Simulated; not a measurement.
## Relative stability

The two ends of one reaction step of C3H7Cl, singlet (PBE0-D4/def2-TZVP).

A:

```xyz
11
angstrom
Cl -1.5911 0.0197 1.4498
C -0.0426 -0.1515 0.5406
C -0.2428 -1.1143 -0.6060
H 0.6513 -0.5727 1.2699
C 0.4290 1.2140 0.0996
H 0.5538 1.8838 0.9510
H 1.3910 1.1212 -0.4129
H -0.2872 1.6632 -0.5917
H -0.9751 -0.7212 -1.3145
H 0.7048 -1.2572 -1.1336
H -0.5913 -2.0847 -0.2518
```

B:

```csv
atom,x (Å),y (Å),z (Å)
Cl1,-2.5893,0.9998,1.1336
C2,0.6472,-0.1856,0.2810
C3,0.0644,-1.1966,-0.6424
H4,0.9703,-0.5516,1.2540
C5,0.7894,1.1082,0.0089
H6,1.2259,1.7937,0.7261
H7,0.4890,1.5207,-0.9498
H8,-1.3331,0.9273,0.8188
H9,-0.2280,-0.7505,-1.5944
H10,0.7817,-1.9989,-0.8397
H11,-0.8177,-1.6662,-0.1960
```

Program: an electronic-structure code. Basis: def2-TZVPP. Cores are frozen in the correlated methods. B3LYP uses VWN-RPA correlation.

(1) Which structure is lower at CCSD(T), and by how much? (An estimate is asked for; the value comes from the calculation.)

The T1 diagnostic stays at or below 0.009.

## Answers

(1) Computed: A, by 0.755 eV (electronic energy, against the other). By their contacts, A is C₃H₇Cl (CC(C)Cl) and B is a complex of C₃H₆ (C=CC) + HCl.

All methods give the same order:

| method | E(B) − E(A) (eV) |
| --- | --- |
| SPW92 | 0.992 |
| PBE-D4 | 0.772 |
| BLYP-D4 | 0.584 |
| r2SCAN-D4 | 0.819 |
| B97M-V | 0.772 |
| PBE0-D4 | 0.877 |
| B3LYP-D4 | 0.684 |
| r2SCAN0-D4 | 0.894 |
| BHLYP-D4 | 0.793 |
| CAM-B3LYP-D4 | 0.769 |
| wB97X-V | 0.901 |
| wB97M-V | 0.812 |
| B2PLYP | 0.719 |
| PBE-QIDH | 0.938 |
| RPA on PBE | 0.767 |
| HF | 0.702 |
| MP2 | 0.831 |
| CCSD | 0.763 |
| CCSD(T) | 0.755 |

For scale, one of the runs: CCSD(T)/def2-TZVPP, 233 basis functions, launched by `dft run in.yaml --threads 4 --pin off --events-out ev --progress --plain --max-ram 9574MiB`. The run took 66 s on 4 CPU threads of an Arm Neoverse V2 (shared host), with 4.2 GiB of host memory at its peak.
